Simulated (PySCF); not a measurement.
PySCF job for ethane cation (C2H6), SMILES CC (connectivity only; charge and spin as stated), charge +1, multiplicity 2, PBE/def2-TZVPD. Geometry optimised at PBE-D3(BJ)/def2-TZVP. It is the C2h Jahn–Teller form with four lengthened C–H bonds (²Bg state), not the diborane-like ²Ag form seen by low-temperature ESR, in which two hydrogens carry large spin. This job computes no frequencies, and the structure may be a saddle point. The multiplicity is an assumed one; other spin states were not compared.

```python
import numpy as np
from pyscf import gto, scf, dft, lo
from pyscf.data import radii
from pyscf.prop.polarizability import uks as pol

mol = gto.M(
    atom='''
    C     0.06528313    0.71735687    0.00000000
    C    -0.06528313   -0.71735687   -0.00000000
    H    -0.61726365    1.22352917    0.76940240
    H    -0.61726363    1.22352918   -0.76940240
    H     1.06880992    1.15033768    0.00000001
    H     0.61726363   -1.22352918    0.76940240
    H     0.61726365   -1.22352917   -0.76940240
    H    -1.06880992   -1.15033768   -0.00000001
    ''',
    basis='def2-TZVPD',
    charge=1,
    spin=1,
    max_memory=1600,
    verbose=4,
)
mf = dft.UKS(mol, xc='pbe').density_fit(auxbasis='def2-universal-jkfit')
mf.grids.level = 3
mf.conv_tol = 1e-10
mf.max_cycle = 100
mf.kernel()
fine, coarse = mf.grids, dft.Grids(mol).set(level=1).build(with_non0tab=True)
for _ in range(3):  # follow internal instabilities
    mf.grids = coarse
    mo, _, stable, _ = mf.stability(return_status=True, nroots=4)
    mf.grids = fine
    if stable:
        break
    mf.kernel(mf.make_rdm1(mo, mf.mo_occ))
mf.analyze()

# [left out here: the lines that compute and print the populations, bond orders and multipoles]
```

Program output:

```
PySCF version 2.14.0

[INPUT] verbose = 4
[INPUT] num. atoms = 8
[INPUT] num. electrons = 17
[INPUT] charge = 1
[INPUT] spin (= nelec alpha-beta = 2S) = 1
[INPUT] symmetry False subgroup None
[INPUT] Mole.unit = angstrom
[INPUT] Symbol           X                Y                Z      unit          X                Y                Z       unit  Magmom
[INPUT]  1 C      0.065283130000   0.717356870000   0.000000000000 AA    0.123367236254   1.355608017875   0.000000000000 Bohr   0.0
[INPUT]  2 C     -0.065283130000  -0.717356870000   0.000000000000 AA   -0.123367236254  -1.355608017875   0.000000000000 Bohr   0.0
[INPUT]  3 H     -0.617263650000   1.223529170000   0.769402400000 AA   -1.166459245149   2.312135036716   1.453959815583 Bohr   0.0
[INPUT]  4 H     -0.617263630000   1.223529180000  -0.769402400000 AA   -1.166459207355   2.312135055614  -1.453959815583 Bohr   0.0
[INPUT]  5 H      1.068809920000   1.150337680000   0.000000010000 AA    2.019758028018   2.173823165968   0.000000018897 Bohr   0.0
[INPUT]  6 H      0.617263630000  -1.223529180000   0.769402400000 AA    1.166459207355  -2.312135055614   1.453959815583 Bohr   0.0
[INPUT]  7 H      0.617263650000  -1.223529170000  -0.769402400000 AA    1.166459245149  -2.312135036716  -1.453959815583 Bohr   0.0
[INPUT]  8 H     -1.068809920000  -1.150337680000  -0.000000010000 AA   -2.019758028018  -2.173823165968  -0.000000018897 Bohr   0.0

nuclear repulsion = 42.4548573016385
number of shells = 56
number of NR pGTOs = 170
number of NR cGTOs = 128
basis = def2-TZVPD
ecp = {}


[settings echo left out]
init E= -79.5524012554609
  alpha nocc = 9  HOMO = -0.320196608562249  LUMO = -0.0278571583360154
  beta  nocc = 8  HOMO = -0.398298218306685  LUMO = -0.320196608562249

WARN: HOMO -0.320196608562249 >= LUMO -0.320196608562249

cycle= 1 E= -79.3087826265978  delta_E= 0.244  |g|= 0.163  |ddm|= 1.55
  alpha nocc = 9  HOMO = -0.539115903360454  LUMO = -0.191120968183704
  beta  nocc = 8  HOMO = -0.55993222624177  LUMO = -0.501473441206539
  HOMO = -0.53911590336  LUMO = -0.501473441207  gap/eV = 1.02430
cycle= 2 E= -79.3037195523966  delta_E= 0.00506  |g|= 0.188  |ddm|= 0.499
  alpha nocc = 9  HOMO = -0.560522047787888  LUMO = -0.200338040624612
  beta  nocc = 8  HOMO = -0.591586553232155  LUMO = -0.521799294735096
  HOMO = -0.560522047788  LUMO = -0.521799294735  gap/eV = 1.05370
cycle= 3 E= -79.3218428681762  delta_E= -0.0181  |g|= 0.0271  |ddm|= 0.203
  alpha nocc = 9  HOMO = -0.553403744692812  LUMO = -0.197147810109591
  beta  nocc = 8  HOMO = -0.587573142966296  LUMO = -0.51312451696149
  HOMO = -0.553403744693  LUMO = -0.513124516961  gap/eV = 1.09605
cycle= 4 E= -79.322236250929  delta_E= -0.000393  |g|= 0.00374  |ddm|= 0.0371
  alpha nocc = 9  HOMO = -0.553783268117694  LUMO = -0.197002668294079
  beta  nocc = 8  HOMO = -0.586700007022806  LUMO = -0.512974601436039
  HOMO = -0.553783268118  LUMO = -0.512974601436  gap/eV = 1.11046
cycle= 5 E= -79.322245611834  delta_E= -9.36e-06  |g|= 0.000534  |ddm|= 0.00853
  alpha nocc = 9  HOMO = -0.553973947444479  LUMO = -0.19706785312394
  beta  nocc = 8  HOMO = -0.586886767827096  LUMO = -0.51300253540883
  HOMO = -0.553973947444  LUMO = -0.513002535409  gap/eV = 1.11489
cycle= 6 E= -79.32224586983  delta_E= -2.58e-07  |g|= 8.16e-05  |ddm|= 0.0011
  alpha nocc = 9  HOMO = -0.553954405986321  LUMO = -0.19705827574888
  beta  nocc = 8  HOMO = -0.586872063328844  LUMO = -0.512975677831584
  HOMO = -0.553954405986  LUMO = -0.512975677832  gap/eV = 1.11509
cycle= 7 E= -79.3222458767001  delta_E= -6.87e-09  |g|= 2.24e-05  |ddm|= 0.000188
  alpha nocc = 9  HOMO = -0.553957951198388  LUMO = -0.197058504113571
  beta  nocc = 8  HOMO = -0.586872203176497  LUMO = -0.512979422544372
  HOMO = -0.553957951198  LUMO = -0.512979422544  gap/eV = 1.11508
cycle= 8 E= -79.3222458770737  delta_E= -3.74e-10  |g|= 6.48e-06  |ddm|= 4.31e-05
  alpha nocc = 9  HOMO = -0.5539575059443  LUMO = -0.197058305745365
  beta  nocc = 8  HOMO = -0.586872437205631  LUMO = -0.512979157677702
  HOMO = -0.553957505944  LUMO = -0.512979157678  gap/eV = 1.11508
cycle= 9 E= -79.3222458771016  delta_E= -2.79e-11  |g|= 7.32e-07  |ddm|= 1.13e-05
  alpha nocc = 9  HOMO = -0.553957576782729  LUMO = -0.197058298157177
  beta  nocc = 8  HOMO = -0.586872491590043  LUMO = -0.512979217320595
  HOMO = -0.553957576783  LUMO = -0.512979217321  gap/eV = 1.11508
Extra cycle  E= -79.3222458771022  delta_E= -5.54e-13  |g|= 3.01e-07  |ddm|= 1.91e-06
converged SCF energy = -79.3222458771022  <S^2> = 0.75201382  2S+1 = 2.0020128
tot grids = 25192
uhf_internal: lowest eigs of H = [0.14732232 0.24780944 0.33382674 0.35041783]
<class 'pyscf.df.df_jk.DFUKS'> wavefunction is stable in the internal stability analysis
**** SCF Summaries ****
Total Energy =                         -79.322245877102176
Nuclear Repulsion Energy =              42.454857301638526
One-electron Energy =                 -184.529076574661360
Two-electron Energy =                   62.751973395920658
[...]
spin_pop of  7 H 3py       0.00004
spin_pop of  7 H 3pz       0.00014
 ** Mulliken Spin Density (per atom)  **
spin density of  0 C =      0.22807
spin density of  1 C =      0.22807
spin density of  2 H =      0.13919
spin density of  3 H =      0.13919
spin density of  4 H =     -0.00644
spin density of  5 H =      0.13919
spin density of  6 H =      0.13919
spin density of  7 H =     -0.00644
 ** Mulliken pop alpha/beta on meta-lowdin orthogonal AOs **
 ** Mulliken pop       alpha | beta **
pop of  0 C 1s        0.99992 | 0.99993
pop of  0 C 2s        0.52428 | 0.52283
pop of  0 C 3s        0.00145 | 0.00134
pop of  0 C 4s        0.00076 | 0.00071
pop of  0 C 5s        0.00017 | 0.00016
pop of  0 C 6s        0.00019 | 0.00017
pop of  0 C 2px       0.58153 | 0.58812
pop of  0 C 2py       0.52310 | 0.52787
pop of  0 C 2pz       0.58887 | 0.35307
pop of  0 C 3px       0.00151 | 0.00137
pop of  0 C 3py       0.00172 | 0.00164
pop of  0 C 3pz       0.00118 | 0.00067
pop of  0 C 4px       0.00032 | 0.00031
pop of  0 C 4py       0.00037 | 0.00036
pop of  0 C 4pz       0.00013 | 0.00010
pop of  0 C 3dxy      0.00065 | 0.00071
pop of  0 C 3dyz      0.00027 | 0.00001
pop of  0 C 3dz^2     0.00026 | 0.00039
pop of  0 C 3dxz      0.00089 | 0.00031
pop of  0 C 3dx2-y2    0.00071 | 0.00077
pop of  0 C 4dxy      0.00044 | 0.00041
pop of  0 C 4dyz      0.00025 | 0.00000
pop of  0 C 4dz^2     0.00008 | 0.00007
pop of  0 C 4dxz      0.00009 | 0.00005
pop of  0 C 4dx2-y2    0.00008 | 0.00008
pop of  0 C 5dxy      0.00026 | 0.00022
pop of  0 C 5dyz      0.00010 | 0.00001
pop of  0 C 5dz^2     0.00007 | 0.00006
pop of  0 C 5dxz      0.00012 | 0.00006
pop of  0 C 5dx2-y2    0.00013 | 0.00013
pop of  0 C 4f-3      0.00054 | 0.00050
pop of  0 C 4f-2      0.00005 | 0.00003
pop of  0 C 4f-1      0.00019 | 0.00015
pop of  0 C 4f+0      0.00003 | 0.00006
pop of  0 C 4f+1      0.00035 | 0.00030
pop of  0 C 4f+2      0.00001 | 0.00000
pop of  0 C 4f+3      0.00010 | 0.00009
pop of  1 C 1s        0.99992 | 0.99993
pop of  1 C 2s        0.52428 | 0.52283
pop of  1 C 3s        0.00145 | 0.00134
pop of  1 C 4s        0.00076 | 0.00071
pop of  1 C 5s        0.00017 | 0.00016
pop of  1 C 6s        0.00019 | 0.00017
pop of  1 C 2px       0.58153 | 0.58812
pop of  1 C 2py       0.52310 | 0.52787
pop of  1 C 2pz       0.58887 | 0.35307
pop of  1 C 3px       0.00151 | 0.00137
pop of  1 C 3py       0.00172 | 0.00164
pop of  1 C 3pz       0.00118 | 0.00067
pop of  1 C 4px       0.00032 | 0.00031
pop of  1 C 4py       0.00037 | 0.00036
pop of  1 C 4pz       0.00013 | 0.00010
pop of  1 C 3dxy      0.00065 | 0.00071
pop of  1 C 3dyz      0.00027 | 0.00001
pop of  1 C 3dz^2     0.00026 | 0.00039
pop of  1 C 3dxz      0.00089 | 0.00031
pop of  1 C 3dx2-y2    0.00071 | 0.00077
pop of  1 C 4dxy      0.00044 | 0.00041
pop of  1 C 4dyz      0.00025 | 0.00000
pop of  1 C 4dz^2     0.00008 | 0.00007
pop of  1 C 4dxz      0.00009 | 0.00005
pop of  1 C 4dx2-y2    0.00008 | 0.00008
pop of  1 C 5dxy      0.00026 | 0.00022
pop of  1 C 5dyz      0.00010 | 0.00001
pop of  1 C 5dz^2     0.00007 | 0.00006
pop of  1 C 5dxz      0.00012 | 0.00006
pop of  1 C 5dx2-y2    0.00013 | 0.00013
pop of  1 C 4f-3      0.00054 | 0.00050
pop of  1 C 4f-2      0.00005 | 0.00003
pop of  1 C 4f-1      0.00019 | 0.00015
pop of  1 C 4f+0      0.00003 | 0.00006
pop of  1 C 4f+1      0.00035 | 0.00030
pop of  1 C 4f+2      0.00001 | 0.00000
pop of  1 C 4f+3      0.00010 | 0.00009
pop of  2 H 1s        0.42746 | 0.28942
pop of  2 H 2s        0.00291 | 0.00238
pop of  2 H 3s        0.00158 | 0.00137
pop of  2 H 2px       0.00030 | 0.00011
pop of  2 H 2py       0.00031 | 0.00022
pop of  2 H 2pz       0.00034 | 0.00039
pop of  2 H 3px       0.00042 | 0.00036
pop of  2 H 3py       0.00045 | 0.00041
pop of  2 H 3pz       0.00027 | 0.00020
pop of  3 H 1s        0.42746 | 0.28942
pop of  3 H 2s        0.00291 | 0.00238
pop of  3 H 3s        0.00158 | 0.00137
pop of  3 H 2px       0.00030 | 0.00011
pop of  3 H 2py       0.00031 | 0.00022
pop of  3 H 2pz       0.00034 | 0.00039
pop of  3 H 3px       0.00042 | 0.00036
pop of  3 H 3py       0.00045 | 0.00041
pop of  3 H 3pz       0.00027 | 0.00020
pop of  4 H 1s        0.39419 | 0.40093
pop of  4 H 2s        0.00262 | 0.00264
pop of  4 H 3s        0.00186 | 0.00182
pop of  4 H 2px       0.00058 | 0.00054
pop of  4 H 2py       0.00034 | 0.00035
pop of  4 H 2pz       0.00010 | 0.00005
pop of  4 H 3px       0.00018 | 0.00017
pop of  4 H 3py       0.00051 | 0.00047
pop of  4 H 3pz       0.00041 | 0.00026
pop of  5 H 1s        0.42746 | 0.28942
pop of  5 H 2s        0.00291 | 0.00238
pop of  5 H 3s        0.00158 | 0.00137
pop of  5 H 2px       0.00030 | 0.00011
pop of  5 H 2py       0.00031 | 0.00022
pop of  5 H 2pz       0.00034 | 0.00039
pop of  5 H 3px       0.00042 | 0.00036
pop of  5 H 3py       0.00045 | 0.00041
pop of  5 H 3pz       0.00027 | 0.00020
pop of  6 H 1s        0.42746 | 0.28942
pop of  6 H 2s        0.00291 | 0.00238
pop of  6 H 3s        0.00158 | 0.00137
pop of  6 H 2px       0.00030 | 0.00011
pop of  6 H 2py       0.00031 | 0.00022
pop of  6 H 2pz       0.00034 | 0.00039
pop of  6 H 3px       0.00042 | 0.00036
pop of  6 H 3py       0.00045 | 0.00041
pop of  6 H 3pz       0.00027 | 0.00020
pop of  7 H 1s        0.39419 | 0.40093
pop of  7 H 2s        0.00262 | 0.00264
pop of  7 H 3s        0.00186 | 0.00182
pop of  7 H 2px       0.00058 | 0.00054
pop of  7 H 2py       0.00034 | 0.00035
pop of  7 H 2pz       0.00010 | 0.00005
pop of  7 H 3px       0.00018 | 0.00017
pop of  7 H 3py       0.00051 | 0.00047
pop of  7 H 3pz       0.00041 | 0.00026
In total             9.00000 | 8.00000
 [note: PySCF takes these on meta-Lowdin orbitals]
 ** Mulliken atomic charges   ( Nelec_alpha | Nelec_beta ) **
charge of  0C =     -0.23421  (     3.23114      3.00307 )
charge of  1C =     -0.23421  (     3.23114      3.00307 )
charge of  2H =      0.27111  (     0.43404      0.29485 )
charge of  3H =      0.27111  (     0.43404      0.29485 )
charge of  4H =      0.19199  (     0.40078      0.40723 )
charge of  5H =      0.27111  (     0.43404      0.29485 )
charge of  6H =      0.27111  (     0.43404      0.29485 )
charge of  7H =      0.19199  (     0.40078      0.40723 )

WARN: System has nonzero charge 1; the dipole moment is origin-dependent.
Location of origin: [0. 0. 0.]

Dipole moment(X, Y, Z, Debye): -0.00000,  0.00000,  0.00000
Mulliken charges [-0.3691 -0.3691  0.2809  0.2809  0.3073  0.2809  0.2809  0.3073] spin [ 0.1899  0.1899  0.1618  0.1618 -0.0134  0.1618  0.1618 -0.0134]
lowdin charges [-0.0155 -0.0155  0.1967  0.1967  0.1221  0.1967  0.1967  0.1221] spin [0.2833 0.2833 0.1072 0.1072 0.0024 0.1072 0.1072 0.0024]
meta_lowdin charges [-0.2342 -0.2342  0.2711  0.2711  0.192   0.2711  0.2711  0.192 ] spin [ 0.2281  0.2281  0.1392  0.1392 -0.0064  0.1392  0.1392 -0.0064]
bond order C1-C2: Mayer 1.271, Wiberg (Lowdin) 1.689
bond order C1-H3: Mayer 0.765, Wiberg (Lowdin) 0.726
bond order C2-H3: Mayer 0.087, Wiberg (Lowdin) 0.195
bond order C1-H4: Mayer 0.765, Wiberg (Lowdin) 0.726
bond order C2-H4: Mayer 0.087, Wiberg (Lowdin) 0.195
bond order H3-H4: Mayer 0.075, Wiberg (Lowdin) 0.131
bond order C1-H5: Mayer 0.889, Wiberg (Lowdin) 0.847
bond order C2-H5: Mayer 0.018, Wiberg (Lowdin) 0.179
bond order C1-H6: Mayer 0.087, Wiberg (Lowdin) 0.195
bond order C2-H6: Mayer 0.765, Wiberg (Lowdin) 0.726
bond order C1-H7: Mayer 0.087, Wiberg (Lowdin) 0.195
bond order C2-H7: Mayer 0.765, Wiberg (Lowdin) 0.726
bond order H6-H7: Mayer 0.075, Wiberg (Lowdin) 0.131
bond order C1-H8: Mayer 0.018, Wiberg (Lowdin) 0.179
bond order C2-H8: Mayer 0.889, Wiberg (Lowdin) 0.847
dipole / D [-0.  0.  0.] traceless quadrupole (Buckingham) / D A [[-1.4748 -2.5269 -0.    ]
 [-2.5269  4.6324  0.    ]
 [-0.      0.     -3.1576]]
ESP charges [-0.1873 -0.1873  0.2527  0.2527  0.1819  0.2527  0.2527  0.1819]
Isotropic polarizability 28.4330737141
Polarizability anisotropy 16.704980849
```

Self-consistency was reached.
